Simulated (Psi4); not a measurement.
# O2F (SMILES [O]OF) at UB2PLYP/def2-TZVPPD (density fitting for correlation), part 2 of 2

Psi4 1.11. The steps go on from the part before.

### 3 The distorted shape at the same level

The input, job.json:

```json
{
 "schema_name": "qcschema_input",
 "schema_version": 1,
 "molecule": {
  "schema_name": "qcschema_molecule",
  "schema_version": 2,
  "symbols": ["O", "O", "F"],
  "geometry": [1.99066396, -0.78316298, 1.01172913, 0.2518438, 0.94083795, 0.24175266, -2.01567637, -0.38253726, -1.15303529],
  "molecular_charge": 0,
  "molecular_multiplicity": 2,
  "fix_symmetry": "c1",
  "fix_com": true,
  "fix_orientation": true
 },
 "driver": "energy",
 "model": {
  "method": "b2plyp",
  "basis": "def2-TZVPPD"
 },
 "keywords": {
  "reference": "uks",
  "puream": true,
  "e_convergence": 1e-09,
  "d_convergence": 1e-08,
  "scf_type": "pk",
  "dft_radial_points": 99,
  "dft_spherical_points": 590,
  "num_frozen_docc": 3,
  "maxiter": 100
 }
}
```

The run is started by

```bash
$ psi4 --qcschema job.json -n 1 --memory 2200MB
```

stdout:

```text
Psi4 1.11 release

   => Loading Basis Set <=

    Name: DEF2-TZVPPD
    Role: ORBITAL
    Keyword: BASIS

         ---------------------------------------------------------
                                   SCF
                              UKS Reference
                        1 Threads,   2098 MiB Core
         ---------------------------------------------------------

  ==> Geometry <==

    Molecular point group: c1
    Full point group: C1

    Geometry (in Bohr), charge = 0, multiplicity = 2:

       Center              X                  Y                   Z               Mass
    ------------   -----------------  -----------------  -----------------  -----------------
         O            1.990663960000    -0.783162980000     1.011729130000    15.994914619570
         O            0.251843800000     0.940837950000     0.241752660000    15.994914619570
         F           -2.015676370000    -0.382537260000    -1.153035290000    18.998403162730

  Running in c1 symmetry.

  Rotational constants: A =      2.24939  B =      0.32692  C =      0.28544 [cm^-1]
  Rotational constants: A =  67435.14784  B =   9800.95350  C =   8557.25156 [MHz]
  Nuclear repulsion =   64.902218287725745

  Charge       = 0
  Multiplicity = 2
  Electrons    = 25
  Nalpha       = 13
  Nbeta        = 12

  ==> Algorithm <==

  SCF Algorithm Type is PK.
  DIIS enabled.
  MOM disabled.
  Fractional occupation disabled.
  Guess Type is SAD.
  Energy threshold   = 1.00e-09
  Density threshold  = 1.00e-08
  Integral threshold = 1.00e-12

  ==> Primary Basis <==

  Basis Set: DEF2-TZVPPD
    Blend: DEF2-TZVPPD
    Number of shells: 42
    Number of basis functions: 120
    Number of Cartesian functions: 138
    Spherical Harmonics?: true
    Max angular momentum: 3

  ==> DFT Potential <==

   => LibXC <=

    Version 7.1.2

   => Composite Functional: B2PLYP <=

    B2PLYP Double Hybrid Exchange-Correlation Functional

    Deriv               =              1
    GGA                 =           TRUE
    Meta                =          FALSE

    Exchange Hybrid     =           TRUE
    MP2 Hybrid          =           TRUE

   => Exchange Functionals <=

    0.4700     XC_GGA_X_B88

   => Exact (HF) Exchange <=

    0.5300               HF

   => Correlation Functionals <=

    0.7300     XC_GGA_C_LYP

   => MP2 Correlation <=

    0.2700       MP2

   => LibXC Density Thresholds  <==

    XC_GGA_C_LYP:  1.00E-14
    XC_GGA_X_B88:  1.00E-15

   => Molecular Quadrature <=

    Radial Scheme          =       TREUTLER
    Pruning Scheme         =           NONE
    Nuclear Scheme         =       TREUTLER

    Blocking Scheme        =         OCTREE
    BS radius alpha        =              1
    Pruning alpha          =              1
    Radial Points          =             99
    Spherical Points       =            590
    Total Points           =         172637
    Total Blocks           =           1317
    Max Points             =            256
    Max Functions          =            117
    Weights Tolerance      =       1.00E-15

  ==> Integral Setup <==

  Using in-core PK algorithm.
   Calculation information:
      Number of atoms:                   3
      Number of AO shells:              42
      Number of primitives:             69
      Number of atomic orbitals:       138
      Number of basis functions:       120

      Integral cutoff                 1.00e-12
      Number of threads:                 1

  Performing in-core PK
  Using 52714860 doubles for integral storage.
  We computed 386697 shell quartets total.
  Whereas there are 408156 unique shell quartets.

  ==> DiskJK: Disk-Based J/K Matrices <==

    J tasked:                  Yes
    K tasked:                  Yes
    wK tasked:                  No
    Memory [MiB]:             1416
    Schwarz Cutoff:          1E-12

  Cached 25.1% of DFT collocation blocks in 0.121 [GiB].

  Minimum eigenvalue in the overlap matrix is 3.7619524872E-04.
  Reciprocal condition number of the overlap matrix is 5.7757530905E-05.
    Using symmetric orthogonalization.

  ==> Pre-Iterations <==

  SCF Guess: Superposition of Atomic Densities via on-the-fly atomic UHF (no occupation information).

   -------------------------
    Irrep   Nso     Nmo
   -------------------------
     A        120     120
   -------------------------
    Total     120     120
   -------------------------

  ==> Iterations <==

                        Total Energy        Delta E     RMS |[F,P]|

   @UKS iter SAD:  -248.81980277375112   -2.48820e+02   0.00000e+00
   @UKS iter   1:  -249.63857604733923   -8.18773e-01   4.49046e-03 DIIS/ADIIS
   @UKS iter   2:  -249.39524998818871    2.43326e-01   8.86241e-03 DIIS/ADIIS
   @UKS iter   3:  -249.75060229305231   -3.55352e-01   4.99820e-04 DIIS/ADIIS
   @UKS iter   4:  -249.75435275623835   -3.75046e-03   3.54305e-04 DIIS/ADIIS
   @UKS iter   5:  -249.75615448877357   -1.80173e-03   2.66295e-04 DIIS/ADIIS
   @UKS iter   6:  -249.75733940408639   -1.18492e-03   1.76909e-04 DIIS/ADIIS
   @UKS iter   7:  -249.75879934625075   -1.45994e-03   9.65370e-05 DIIS
   @UKS iter   8:  -249.75940961167888   -6.10265e-04   6.60357e-05 DIIS
   @UKS iter   9:  -249.75960384039882   -1.94229e-04   6.69437e-05 DIIS
   @UKS iter  10:  -249.75945753038212    1.46310e-04   6.51907e-05 DIIS
   @UKS iter  11:  -249.75833892963439    1.11860e-03   5.42938e-05 DIIS
   @UKS iter  12:  -249.75800308173936    3.35848e-04   4.32299e-05 DIIS
   @UKS iter  13:  -249.75798239948554    2.06823e-05   2.82053e-05 DIIS
   @UKS iter  14:  -249.75795642655515    2.59729e-05   8.12674e-06 DIIS
   @UKS iter  15:  -249.75795163536949    4.79119e-06   4.31927e-06 DIIS
   @UKS iter  16:  -249.75795104505053    5.90319e-07   4.81607e-06 DIIS
   @UKS iter  17:  -249.75795119747110   -1.52421e-07   1.02849e-06 DIIS
   @UKS iter  18:  -249.75795122524269   -2.77716e-08   8.27722e-07 DIIS
   @UKS iter  19:  -249.75795123479304   -9.55035e-09   3.56730e-07 DIIS
   @UKS iter  20:  -249.75795124193991   -7.14687e-09   1.07787e-07 DIIS
   @UKS iter  21:  -249.75795124078132    1.15858e-09   1.03670e-07 DIIS
   @UKS iter  22:  -249.75795124008692    6.94399e-10   2.32604e-08 DIIS
   @UKS iter  23:  -249.75795124003540    5.15286e-11   1.03270e-08 DIIS
   @UKS iter  24:  -249.75795124001382    2.15721e-11   4.74704e-09 DIIS
  Energy and wave function converged.

  ==> Post-Iterations <==

   Electrons on quadrature grid:
      Nalpha   =   13.0000002110 ; deviation = 2.110e-07
      Nbeta    =   12.0000001720 ; deviation = 1.720e-07
      Ntotal   =   25.0000003830 ; deviation = 3.830e-07

   @Spin Contamination Metric:   4.443488683E-02
   @S^2 Expected:                7.500000000E-01
   @S^2 Observed:                7.944348868E-01
   @S   Expected:                5.000000000E-01
   @S   Observed:                5.000000000E-01

    Orbital Energies [Eh]
    ---------------------

    Alpha Occupied:

       1A    -25.422878     2A    -19.986761     3A    -19.931220
       4A     -1.434235     5A     -1.331602     6A     -1.034669
       7A     -0.678881     8A     -0.669189     9A     -0.628661
      10A     -0.556484    11A     -0.531552    12A     -0.481721
      13A     -0.467111

    Alpha Virtual:

      14A     -0.091831    15A      0.046507    16A      0.067594
      17A      0.077767    18A      0.090877    19A      0.117253
      20A      0.130009    21A      0.136054    22A      0.137303
      23A      0.159152    24A      0.165905    25A      0.201560
      26A      0.280091    27A      0.320389    28A      0.390116
      29A      0.398654    30A      0.454073    31A      0.462747
      32A      0.468938    33A      0.493497    34A      0.504741
      35A      0.523817    36A      0.528868    37A      0.569640
      38A      0.572826    39A      0.592582    40A      0.630604
      41A      0.655929    42A      0.680454    43A      0.681916
      44A      0.694222    45A      0.817802    46A      0.894144
      47A      0.897362    48A      0.930878    49A      0.991530
      50A      1.006318    51A      1.108890    52A      1.156524
      53A      1.244079    54A      1.414474    55A      1.490784
      56A      1.559984    57A      1.604068    58A      1.720612
      59A      1.803757    60A      1.873756    61A      1.931219
      62A      2.082478    63A      2.108702    64A      2.358882
      65A      2.362934    66A      2.420060    67A      2.428096
      68A      2.540723    69A      2.582904    70A      2.655176
      71A      2.844295    72A      2.987865    73A      3.013599
      74A      3.037584    75A      3.241898    76A      3.301829
      77A      3.533487    78A      3.623567    79A      3.988083
      80A      4.239747    81A      4.377925    82A      4.766171
      83A      4.825539    84A      4.845120    85A      4.944789
      86A      5.021692    87A      5.136201    88A      5.175675
      89A      5.243041    90A      5.451557    91A      5.552531
      92A      5.701197    93A      6.123962    94A      6.144631
      95A      6.350242    96A      6.406400    97A      6.475835
      98A      6.497697    99A      6.502614   100A      6.578677
     101A      6.737659   102A      6.992700   103A      6.998980
     104A      7.047078   105A      7.063982   106A      7.066124
     107A      7.094397   108A      7.196849   109A      7.275906
     110A      7.408036   111A      7.781958   112A      8.423318
     113A      8.655780   114A      8.673313   115A      8.756197
     116A      8.791032   117A      9.372900   118A     43.789779
     119A     44.552161   120A     57.802135

    Beta Occupied:

       1A    -25.415496     2A    -19.982951     3A    -19.902781
       4A     -1.410331     5A     -1.294954     6A     -0.977347
       7A     -0.646335     8A     -0.630313     9A     -0.587213
      10A     -0.524474    11A     -0.493817    12A     -0.450641

    Beta Virtual:

      13A     -0.103886    14A     -0.084159    15A      0.051660
      16A      0.068822    17A      0.078207    18A      0.098140
      19A      0.130133    20A      0.131784    21A      0.140096
      22A      0.141520    23A      0.159610    24A      0.166807
      25A      0.201837    26A      0.282488    27A      0.322569
      28A      0.393302    29A      0.400589    30A      0.455181
      31A      0.465866    32A      0.473358    33A      0.505447
      34A      0.509212    35A      0.524365    36A      0.534575
      37A      0.570172    38A      0.595382    39A      0.600836
      40A      0.630989    41A      0.659031    42A      0.681947
      43A      0.687166    44A      0.700112    45A      0.822048
      46A      0.897143    47A      0.919600    48A      0.932227
      49A      0.993856    50A      1.005381    51A      1.109783
      52A      1.160414    53A      1.251453    54A      1.422873
      55A      1.520976    56A      1.556533    57A      1.621287
      58A      1.756541    59A      1.836453    60A      1.890501
      61A      1.945367    62A      2.085404    63A      2.146138
      64A      2.362223    65A      2.365204    66A      2.438765
      67A      2.441786    68A      2.548897    69A      2.579692
      70A      2.716602    71A      2.851230    72A      2.998636
      73A      3.058342    74A      3.077778    75A      3.249275
      76A      3.316531    77A      3.539036    78A      3.627566
      79A      4.002375    80A      4.253280    81A      4.386700
      82A      4.793994    83A      4.825067    84A      4.862560
      85A      4.976339    86A      5.026462    87A      5.166394
      88A      5.226765    89A      5.271403    90A      5.467461
      91A      5.573725    92A      5.711992    93A      6.143478
      94A      6.169431    95A      6.382484    96A      6.465557
      97A      6.522464    98A      6.534803    99A      6.551240
     100A      6.606385   101A      6.747161   102A      7.004484
     103A      7.016193   104A      7.057256   105A      7.065410
     106A      7.068295   107A      7.118904   108A      7.210301
     109A      7.291893   110A      7.419993   111A      7.791980
     112A      8.432802   113A      8.659639   114A      8.677654
     115A      8.776997   116A      8.810141   117A      9.394809
     118A     43.803244   119A     44.563421   120A     57.807627

    Final Occupation by Irrep:
              A
    DOCC [    12 ]
    SOCC [     1 ]
    NA   [    13 ]
    NB   [    12 ]

  @UKS Final Energy:  -249.75795124001382

   => Energetics <=

    Nuclear Repulsion Energy =             64.9022182877257450
    One-Electron Energy =                -474.4422093747540998
    Two-Electron Energy =                 172.8542045022502407
    DFT Exchange-Correlation Energy =     -13.0721646552357118
    Empirical Dispersion Energy =           0.0000000000000000
    VV10 Nonlocal Energy =                  0.0000000000000000
    Total Energy =                       -249.7579512400138242

  UHF NO Occupations:
  HONO-2 :   11  A 1.9978627
  HONO-1 :   12  A 1.9814525
  HONO-0 :   13  A 1.0000000
  LUNO+0 :   14  A 0.0185475
  LUNO+1 :   15  A 0.0021373
  LUNO+2 :   16  A 0.0009855
  LUNO+3 :   17  A 0.0004825

Computation Completed

Properties will be evaluated at   0.000000,   0.000000,   0.000000 [a0]

Properties computed using the SCF density matrix

 Multipole Moments:

 ------------------------------------------------------------------------------------
     Multipole            Electronic (a.u.)      Nuclear  (a.u.)        Total (a.u.)
 ------------------------------------------------------------------------------------

 L = 1.  Multiply by 2.5417464519 to convert [e a0] to [Debye]
 Dipole X            :          0.5430239           -0.2010253            0.3419987
 Dipole Y            :          2.2916097           -2.1814356            0.1101741
 Dipole Z            :          0.5500500           -0.3494633            0.2005868
 Magnitude           :                                                    0.4115051

 ------------------------------------------------------------------------------------

	total time  =         23 seconds =       0.38 minutes

   => Loading Basis Set <=

    Name: (DEF2-TZVPPD AUX)
    Role: RIFIT
    Keyword: DF_BASIS_MP2

	 --------------------------------------------------------
	                          DF-MP2
	      2nd-Order Density-Fitted Moller-Plesset Theory
	              UMP2 Wavefunction,   1 Threads

	 --------------------------------------------------------

	 --------------------------------------------------------
	                 NBF =   120, NAUX =   276
	 --------------------------------------------------------
	   CLASS    FOCC     OCC    AOCC    AVIR     VIR    FVIR
	   ALPHA       3      13      10     107     107       0
	    BETA       3      12       9     108     108       0
	 --------------------------------------------------------

	-----------------------------------------------------------
	 ==================> DF-MP2 Energies <====================
	-----------------------------------------------------------
	 Reference Energy          =    -249.7579512400138242 [Eh]
	 Singles Energy            =      -0.0000000000000000 [Eh]
	 Same-Spin Energy          =      -0.2434271604181525 [Eh]
	 Opposite-Spin Energy      =      -0.6782191114207233 [Eh]
	 Correlation Energy        =      -0.9216462718388758 [Eh]
	 Total Energy              =    -250.6795975118527053 [Eh]
	-----------------------------------------------------------
	 ================> DF-SCS-MP2 Energies <==================
	-----------------------------------------------------------
	 SCS Same-Spin Scale       =       0.3333333333333333 [-]
	 SCS Opposite-Spin Scale   =       1.2000000000000000 [-]
	 SCS Same-Spin Energy      =      -0.0811423868060508 [Eh]
	 SCS Opposite-Spin Energy  =      -0.8138629337048680 [Eh]
	 SCS Correlation Energy    =      -0.8950053205109187 [Eh]
	 SCS Total Energy          =    -250.6529565605247569 [Eh]
	-----------------------------------------------------------

    B2PLYP Energy Summary
    ---------------------
    DFT Reference Energy                  =  -249.7579512400138242
    Scaled MP2 Correlation                =    -0.2488444933964965
    @Final double-hybrid DFT total energy =  -250.0067957334103141

	total time  =          0 seconds =       0.00 minutes

    Psi4 run time: 0:00:23.34
```

The result, in JSON:

```text
{
 "driver": "energy",
 "model": {
  "method": "b2plyp",
  "basis": "def2-TZVPPD"
 },
 "success": true,
 "return_result": -250.0067957334103,
 "properties": {
  "calcinfo_nbasis": 120,
  "calcinfo_nmo": 120,
  "calcinfo_nalpha": 13,
  "calcinfo_nbeta": 12,
  "calcinfo_natom": 3,
  "nuclear_repulsion_energy": 64.90221828772574,
  "return_energy": -250.0067957334103,
  "scf_one_electron_energy": -474.4422093747541,
  "scf_two_electron_energy": 172.85420450225024,
  "scf_xc_energy": -13.072164655235712,
  "scf_dipole_moment": [0.34199867669171613, 0.11017408066906542, 0.20058675196610531],
  "scf_total_energy": -249.75795124001382,
  "scf_iterations": 24
 }
}
```

It took 24 s on 1 thread of INTEL XEON PLATINUM 8581C at 2.30GHz (Emerald Rapids), shared host; peak memory 0.73 GiB.

### 4 Results

The summary covers parts 1 to 2.

At UB2PLYP/def2-TZVPPD (density fitting for correlation), 3 core orbitals frozen:

| quantity | value |
| --- | --- |
| first shape: total energy | -250.03265 Eh |
| first shape: HOMO energy (SCF part's orbitals) (highest over α and β) | -11.74 eV |
| first shape: LUMO energy (SCF part's orbitals) (lowest over α and β) | -2.16 eV |
| first shape: ⟨S²⟩ | 0.812 |
| distorted shape: total energy | -250.00680 Eh |
| distorted shape: HOMO energy (SCF part's orbitals) (highest over α and β) | -12.26 eV |
| distorted shape: LUMO energy (SCF part's orbitals) (lowest over α and β) | -2.83 eV |
| distorted shape: ⟨S²⟩ | 0.794 |
| energy change with the O1–O2 bond stretched from 1.181 to 1.358 Å | 0.704 eV |

With the O1–O2 bond stretched from 1.181 to 1.358 Å the energy rises by 0.70 eV (67.9 kJ/mol). The first shape isn't relaxed at this level, so the change isn't measured from a minimum.
